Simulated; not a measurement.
## OH⁻ ··· C2H3N

The pair of OH⁻ (SMILES [OH-], atoms 1–2) and C2H3N (SMILES CC#N, atoms 3–8), both closed shells, in one local arrangement (a lower one may exist), relaxed at PBE0-D4/def2-TZVPD:

O1  (-0.151, -0.048, -1.533)
H2  (0.355, 0.518, -2.129)
C3  (-0.326, -0.394, 0.811)
C4  (0.405, 0.434, -0.234)
N5  (1.253, 1.303, -0.132)
H6  (-0.151, -1.467, 0.662)
H7  (0.025, -0.106, 1.802)
H8  (-1.411, -0.241, 0.752)
(Å)

Computed with an electronic-structure code (basis: def2-TZVPPD, with def2-QZVPPD for the basis limit); correlated methods freeze the cores. B3LYP uses VWN-RPA correlation. Extrapolation: Hartree–Fock as exp(−7.88 √X), correlation as X^−2.97. Interaction energies count from these two fragments, frozen as in the pair, with the counterpoise correction; negative means bound.

Task: What is the interaction energy by CCSD(T) at an estimated basis limit (MP2 extrapolated from triple and quadruple zeta, plus CCSD(T) − MP2 in triple zeta)? (To be estimated.)

Result: By the calculation: -36.05 kcal/mol. Hartree–Fock alone gives -41.92 kcal/mol at the basis limit. It counts from the two fragments frozen as in the pair.

The same quantity by other methods in triple zeta, and each one's difference from that estimate:
```csv
method,E_int (kcal/mol),difference
PBE-D4,-40.86,-4.81
revPBE-D4,-38.85,-2.79
BLYP-D4,-34.12,1.94
r2SCAN-D4,-43.92,-7.86
B97M-V,-42.44,-6.39
PBE0-D4,-46.03,-9.97
B3LYP-D4,-39.47,-3.41
HSE06-D4,-46.09,-10.03
wB97X-V,-42.39,-6.33
wB97M-V,-41.08,-5.02
B2PLYP,-33.43,2.63
HF,-41.19,-5.14
MP2,-28.97,7.09
CCSD,-33.19,2.87
CCSD(T),-31.64,4.42
```
Differences are method less estimate.

Task: Which atoms make the shortest contact between the fragments?

Result: O1 and C4, 1.49 Å apart.

Energy to bend the free fragments (PBE0-D4 minima) into their shapes in the pair, CCSD(T)/def2-TZVPPD: OH⁻ 0.00 kcal/mol; C2H3N 19.80 kcal/mol. This must be added to the interaction energy to get the binding energy from relaxed fragments.

Basis-set superposition shift (counterpoise-corrected less uncorrected): CCSD(T) 2.85; MP2 3.02; HF 0.07; PBE0-D4 0.23; wB97M-V 0.17 kcal/mol.

No T1 diagnostic of these runs exceeds 0.026. The restricted Hartree–Fock reference is unstable towards an unrestricted one at one or more of these structures.

For scale, one of the runs: CCSD(T)/def2-TZVPPD, 219 basis functions, launched by `dft run in.yaml --threads 4 --pin off --events-out ev --progress --plain --max-ram 9574MiB`. Hardware: 4 CPU threads of an Arm Neoverse V1, shared host. Wall time 64 s; peak host memory 3.6 GiB.
